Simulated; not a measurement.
## Molecular dynamics of BFH₅P

Input:

```yaml
crystal:
  periodic: [false, false, false]
  atoms:
    - { symbol: B, position_ang: [0.093627, -0.303488, 0.204154] }
    - { symbol: H, position_ang: [-0.229596, 0.380286, 1.268631] }
    - { symbol: H, position_ang: [1.232517, 0.032186, -0.001256] }
    - { symbol: F, position_ang: [-0.874113, -0.240803, -0.742611] }
    - { symbol: P, position_ang: [0.338854, -2.351958, 0.956882] }
    - { symbol: H, position_ang: [-0.81586, -2.722738, 0.212404] }
    - { symbol: H, position_ang: [1.241309, -2.503582, -0.129953] }
    - { symbol: H, position_ang: [-0.202339, -0.712303, 1.409049] }
basis:
  gaussian: { orbitals: def2-SVP }
hamiltonian:
  xc: pbe0
  dispersion: d4
md:
  timestep: 0.5
  n_steps: 200
  ensemble: nve
  temperature: 100.0
  initial_velocities: maxwell_boltzmann
  seed: 4086
```

Command:

```bash
$ dft run input.yaml --threads 1 --pin off --max-ram 2048MiB --backend cpu --events-out ev --progress --plain --runs-dir out
```

It starts at the highest image of a converged band. Of that band: A vibrational analysis at the climbing image gives 2 clearly imaginary modes (883i, 74i cm⁻¹): a point of higher order, so a lower path passes nearby.

Output, in part (step lines, the closing report, with atoms numbered from 0):

```
md step     0: t =     0.00 fs  T =   100.0 K  F+E_penalty+E_count = -12750.04599625 eV  E_kin = 0.077556 eV  conserved = -12749.96844026 eV  (24 SCF iters)
md step     1: t =     0.50 fs  T =    97.3 K  F+E_penalty+E_count = -12750.04386195 eV  E_kin = 0.075443 eV  conserved = -12749.96841927 eV  (31 SCF iters)
md step     2: t =     1.00 fs  T =    90.0 K  F+E_penalty+E_count = -12750.03817453 eV  E_kin = 0.069830 eV  conserved = -12749.96834486 eV  (31 SCF iters)
md step     3: t =     1.50 fs  T =    79.8 K  F+E_penalty+E_count = -12750.03013314 eV  E_kin = 0.061901 eV  conserved = -12749.96823195 eV  (22 SCF iters)
md step     4: t =     2.00 fs  T =    68.9 K  F+E_penalty+E_count = -12750.02152834 eV  E_kin = 0.053419 eV  conserved = -12749.96810892 eV  (23 SCF iters)
md step     5: t =     2.50 fs  T =    59.7 K  F+E_penalty+E_count = -12750.01429621 eV  E_kin = 0.046286 eV  conserved = -12749.96800992 eV  (23 SCF iters)
md step     6: t =     3.00 fs  T =    54.2 K  F+E_penalty+E_count = -12750.00998983 eV  E_kin = 0.042027 eV  conserved = -12749.96796308 eV  (23 SCF iters)
md step     7: t =     3.50 fs  T =    53.3 K  F+E_penalty+E_count = -12750.00934631 eV  E_kin = 0.041367 eV  conserved = -12749.96797978 eV  (23 SCF iters)
[... lines left out ...]
Total energy: -12750.57956911 eV, -468.5751565115 hartree
Atom 0 at     0.385581    -0.908174    -0.399862 Å, force    -0.241271     0.682697    -0.838539 eV/Å
Atom 1 at    -3.394567     3.413037     4.473882 Å, force     0.344953     0.011886    -0.154316 eV/Å
Atom 2 at     1.384609    -0.516794    -1.042824 Å, force    -0.789823    -0.047970     0.527894 eV/Å
Atom 3 at    -0.775144    -0.262709    -0.479577 Å, force     0.363729     0.287612    -0.573357 eV/Å
Atom 4 at     0.320866    -2.318368     0.824376 Å, force     0.965516    -0.756215     1.018057 eV/Å
Atom 5 at    -0.251044    -3.394596     0.069616 Å, force     0.238689     0.285039    -0.121008 eV/Å
Atom 6 at     1.734242    -2.598553     0.691663 Å, force    -0.536785    -0.450971    -0.012915 eV/Å
Atom 7 at    -2.690774     3.436255     4.158204 Å, force    -0.345008    -0.012077     0.154184 eV/Å
Dipole moment:     0.151664    -0.164117    -0.148430 e Å
```

The steps, from the saved trajectory:

| time (fs) | T (K) | potential energy less start (eV) | conserved less start (meV/atom) |
| --- | --- | --- | --- |
| 0 | 100 | 0.000 | 0.00 |
| 3 | 54 | 0.036 | 0.06 |
| 6 | 81 | 0.015 | 0.01 |
| 9 | 76 | 0.019 | 0.06 |
| 12 | 186 | -0.067 | 0.03 |
| 15 | 316 | -0.167 | 0.05 |
| 18 | 507 | -0.315 | 0.01 |
| 21 | 638 | -0.417 | 0.02 |
| 24 | 721 | -0.481 | 0.02 |
| 27 | 779 | -0.526 | 0.01 |
| 30 | 815 | -0.554 | 0.03 |
| 33 | 868 | -0.596 | 0.01 |
| 36 | 866 | -0.594 | 0.03 |
| 39 | 877 | -0.602 | 0.01 |
| 42 | 878 | -0.603 | 0.05 |
| 45 | 966 | -0.672 | 0.00 |
| 48 | 998 | -0.696 | 0.03 |
| 51 | 1053 | -0.739 | 0.02 |
| 54 | 1062 | -0.746 | 0.03 |
| 57 | 1081 | -0.760 | 0.01 |
| 60 | 1079 | -0.759 | 0.03 |
| 63 | 1083 | -0.762 | 0.02 |
| 66 | 1034 | -0.724 | 0.03 |
| 69 | 974 | -0.678 | 0.02 |
| 72 | 920 | -0.635 | 0.03 |
| 75 | 903 | -0.622 | 0.04 |
| 78 | 941 | -0.652 | 0.02 |
| 81 | 980 | -0.683 | 0.04 |
| 84 | 1029 | -0.721 | -0.01 |
| 87 | 976 | -0.679 | 0.03 |
| 90 | 945 | -0.655 | 0.00 |
| 93 | 833 | -0.568 | 0.06 |
| 96 | 827 | -0.564 | 0.00 |
| 99 | 787 | -0.532 | 0.05 |

All steps were run. The conserved energy stayed within 0.064 meV per atom of its start (net change 0.051 meV per atom), so the integration is sound. The kinetic energy rose, since the run started high on the potential surface and went downhill. It ends in pieces (BFH3P + H2), so much of that is their flight and rotation, not heat. A run of 0.1 ps of so small a system gives no equilibrium averages. The orbitals stay closed-shell, which can raise the energy where a bond breaks towards radicals; this wasn't checked here.

Between its relaxed ends the band would form B1–P5, H2–H8 and break B1–H2, P5–H8. These pairs go: B1–P5 2.20 → 1.87 Å, H2–H8 1.10 → 0.77 Å, B1–H2 1.31 → 7.53 Å, P5–H8 1.78 → 7.30 Å. In the last frame they stand as after the step (other bonds may differ from the relaxed reactants and products). Also parted: B1–H8 1.31 → 7.01 Å. It ends as BFH3P + H2. Pairs count as bonded within 1.25 times the sum of covalent radii (0.12 Å more for H–H).

Last frame:

```xyz
8
Properties=species:S:1:pos:R:3
B 0.386 -0.908 -0.400
H -3.395 3.413 4.474
H 1.385 -0.517 -1.043
F -0.775 -0.263 -0.480
P 0.321 -2.318 0.824
H -0.251 -3.395 0.070
H 1.734 -2.599 0.692
H -2.691 3.436 4.158
```

The run took 5.4 min on 1 thread of Arm Neoverse V2, on a shared host, peak memory 0.12 GiB.
